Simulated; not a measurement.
## InH, singlet: stretch scan

Starting geometry (PBE0/def2-TZVP stationary point for this spin):

```xyz
2

In    0.0000    0.0000    0.0000
H     0.0000    0.0000    1.8498
```

From there H2 moves along the line of the two atoms named below, all else staying in place; atoms are numbered as listed. Energies are in eV, counted from the starting geometry at the same level.

Basis def2-TZVPP with its core potentials. Only valence electrons are correlated (noble-gas cores and the filled d shells of p-block atoms frozen). Prefix R: restricted or restricted open-shell reference; prefix U: unrestricted. No spin–orbit coupling is included; scalar relativity enters through the core potentials alone.

Unrestricted rows (U) aren't spin-pure: their determinants' ⟨S²⟩ exceeds S(S+1) by up to 1.01, so they mix in states of higher spin. A value is left out where its run failed or describes another state than the reference as far as symmetry and spin tell, or, spin-broken singlets apart, can't be checked.

Full CI is exact within this basis and frozen core; it isn't the basis-set limit. The frozen core follows each run's orbitals, which can shift R against U totals by a few meV for light atoms and by up to 0.1 eV past Ca.

```tsv
distance In1-H2 (Å)	full CI	unpaired electrons (full CI)	error RHF	error UHF	error BCCD(T)
1.496	0.888	0.07	-0.048	–	-0.001
1.651	0.238	0.07	-0.031	-0.031	-0.001
1.850	0.000	0.07	0.000	0.000	0.000
1.994	0.053	0.07	0.026	0.026	0.001
2.225	0.330	0.09	0.069	0.069	0.002
2.563	0.880	0.13	0.142	0.133	0.006
2.947	1.482	0.23	0.255	-0.024	0.010
3.367	2.002	0.47	0.435	-0.323	0.014
4.166	2.525	1.35	0.952	-0.716	0.000*
4.885	2.656	1.86	1.488	-0.825	-0.049*
6.148	2.691	2.03	2.204	-0.854	-0.120*
```

An asterisk marks runs whose energy the program itself flagged as in doubt.

Unpaired electrons are Σ n²(2−n)² over natural occupations. Errors are those of relative energies. In total energy the starting point itself misses full CI by: RHF 1.999, UHF 1.999, BCCD(T) 0.009 eV.

Spread of the error over the points with a reference, to 6.148 Å (largest less smallest): BCCD(T) 0.134, UHF 0.987 (10 of 11 points), RHF 2.253 eV.

RHF keeps both spins in the same orbitals, so it can't give open-shell fragments and ends 2.204 eV too high at 6.148 Å.

Run times: 219 timed runs behind this (inputs of 2 atoms) needed 0.33 to 68 s of wall time each (median 2 s), on one thread of Intel Xeon 6975P-C. For example: PBE0/def2-TZVPP (18 runs), 0.36 to 11 s each; BCCD(T)/def2-TZVPP (11 runs), 0.7 to 2.4 s each; PBE/def2-TZVPP (11 runs), 0.33 to 7 s each. Launch command: `dft run in.yaml --threads 1 --pin off --events-out ev --progress --plain --max-ram 2393MiB`. This isn't a like-for-like benchmark. The hosts were shared with other jobs. The program was a development build.
